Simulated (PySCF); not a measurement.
# MgO (magnesium oxide) at PBE0/STO-3G

What is the vertical ionisation energy of MgO (magnesium oxide) at PBE0/STO-3G? The job is set up through a Python script.

The results are computed with PySCF 2.14.0.

**1. The structure to begin with**

MgO has 2 atoms, charge 0, and is taken as a singlet. As SMILES, `[O]=[Mg]`. The coordinates come from a PBE0-D4/def2-TZVP relaxation.

Bond lengths: O1–Mg2 1.733 Å.

**2. A single-point energy at PBE0/STO-3G**

run.py reads:

```python
# magnesium oxide
from pyscf import gto, dft

mol = gto.M(
    atom='''
O      0.000000     0.000000    -0.085642
Mg     0.000000     0.000000     3.188516
''',
    spin=0,
    basis='sto-3g',
    verbose=3,
    max_memory=1860,
    unit='bohr',
    charge=0,
)

mf = dft.RKS(mol, xc='pbe0')
mf.grids.level = 5
mf.conv_tol = 1e-10
mf.kernel()
if not mf.converged:
    mf = mf.newton().run(mf.mo_coeff, mf.mo_occ)

e_tot = mf.e_tot
print('E = %.10f Eh' % e_tot)
```

Launch:

```console
$ OMP_NUM_THREADS=1 python run.py
```

Standard output:

```text
converged SCF energy = -271.400806567469
E = -271.4008065675 Eh
```

Wall time 1.5 s (1 thread of Arm Neoverse V1, shared host); peak memory 0.16 GiB.

**3. The doublet cation**

job.py reads:

```python
from pyscf import gto, dft

system = gto.Mole()
system.atom = '''
O      0.000000     0.000000    -0.085642
Mg     0.000000     0.000000     3.188516
'''
system.spin = 1
system.unit = 'bohr'
system.basis = 'sto-3g'
system.verbose = 3
system.charge = 1
system.max_memory = 1860
system.build()

mf = dft.UKS(system, xc='pbe0')
mf.grids.level = 5
mf.conv_tol = 1e-10
mf.kernel()
if not mf.converged:
    mf = mf.newton().run(mf.mo_coeff, mf.mo_occ)

energy = mf.e_tot
print('E(%s) = %.9f' % ('PBE0', energy))
```

Launch:

```console
$ OMP_NUM_THREADS=1 python job.py
```

Standard output:

```text
converged SCF energy = -271.325082781311  <S^2> = 0.78030387  2S+1 = 2.0300777
E(PBE0) = -271.325082781
```

Run time: 2 s. Hardware: 1 thread of Arm Neoverse V1, shared host; peak memory 0.17 GiB.

**4. What came out**

At PBE0/STO-3G:

```
                                          quantity          value
                         singlet MgO: total energy  -271.40081 Eh
                        singlet MgO: dipole moment         5.05 D
                          singlet MgO: HOMO energy        0.65 eV
                          singlet MgO: LUMO energy        3.62 eV
                        singlet MgO: HOMO–LUMO gap        2.97 eV
                      doublet cation: total energy  -271.32508 Eh
doublet cation: HOMO energy (highest over α and β)       -9.82 eV
 doublet cation: LUMO energy (lowest over α and β)       -5.72 eV
                              doublet cation: ⟨S²⟩          0.780
vertical ionisation energy (to the doublet cation)       2.061 eV
```

**Reading.** Removing an electron at fixed nuclei costs 2.06 eV (199 kJ/mol). −ε(HOMO) before ionisation, -0.65 eV, is 2.71 eV below this ionisation energy. In a minimal basis such a difference can be off by several eV, whatever the method.
